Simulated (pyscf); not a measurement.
7 gas-phase steps of one pattern: four-centre exchange on the singlet surface, Al–H + H–O or Ga–H + H–O or Ga–H + H–Se or H–In + H–O broken and Al–O + H–H or Ga–O + H–H or Ga–Se + H–H or H–H + In–O formed. Structures and frequencies: ωB97X-D3(BJ)/def2-SVP in PySCF. Electronic energies in kcal/mol, between the relaxed ends of the descent from the saddle (adducts or complexes of the species named), with the reactant end as zero; ΔE‡ and ΔE at ωB97X-D3(BJ)/def2-TZVP. Rows were drawn at random from the steps of this pattern with a verified saddle, stable references and a bound adduct at one end at least.

```tsv
row	step	ΔE	ΔE‡
1	H₃C–AlH₂ (SMILES [CH3][AlH2]) + HO–SiH₃ (SMILES O[SiH3]) -> H₃C–AlH–O–SiH₃ (SMILES [CH3][AlH][O][SiH3]) + H₂ (SMILES [H][H])	-16.5	12.9
2	AlH₃ (SMILES [AlH3]) + HO–SiH₃ (SMILES O[SiH3]) -> H₂Al–O–SiH₃ (SMILES [AlH2][O][SiH3]) + H₂ (SMILES [H][H])	-14.8	14.3
3	H₂Ga–SeH (SMILES [GaH2][SeH]) + H₂Se (SMILES [SeH2]) -> HSe–GaH–SeH (SMILES [SeH][GaH][SeH]) + H₂ (SMILES [H][H])	-13.0	21.8
4	H₂N–GaH₂ (SMILES [NH2][GaH2]) + HO–SiH₃ (SMILES O[SiH3]) -> H₂N–GaH–O–SiH₃ (SMILES [NH2][GaH][O][SiH3]) + H₂ (SMILES [H][H])	-7.0	21.9
5	H₃C–GaH–CH₃ (SMILES [CH3][GaH][CH3]) + H₂O (SMILES O) → H₃C–Ga(CH₃)–OH (SMILES [CH3][Ga]([CH3])[OH]) + H₂ (SMILES [H][H])	-2.5	?
6	H₂As–InH₂ (SMILES [AsH2][InH2]) + H₂O (SMILES O) -> HO–InH–AsH₂ (SMILES [OH][InH][AsH2]) + H₂ (SMILES [H][H])	+5.9	25.4
7	InH₃ (SMILES [InH3]) + H₂O (SMILES O) → HO–InH₂ (SMILES [OH][InH2]) + H₂ (SMILES [H][H])	+6.2	25.1
```

### Question
From a straight line through the complete rows, estimate the missing barrier and say how far the line can be trusted.

### Answer
Over the 6 complete rows the means are -6.5 (ΔE) and 20.2 (ΔE‡); least squares gives b = 0.45 and a = 23.2 kcal/mol, with residuals of 2.5 kcal/mol (root mean square; largest 4.5, row 3). For row 5: 23.2 + 0.45 × (-2.5) = 22.1 kcal/mol. The computed barrier is 21.5 kcal/mol, 0.6 under the line. The scatter is well below the spread of the barriers (12.9 to 25.4 kcal/mol), so the line catches the trend. With only 6 rows and several elements mixed, a single estimate can still be off by several kcal/mol, as row 3 shows. Each barrier is that of the saddle found. Elements up to Kr have no core potential and no relativistic terms here. Elements past Kr carry the def2 core potentials, without spin-orbit coupling.
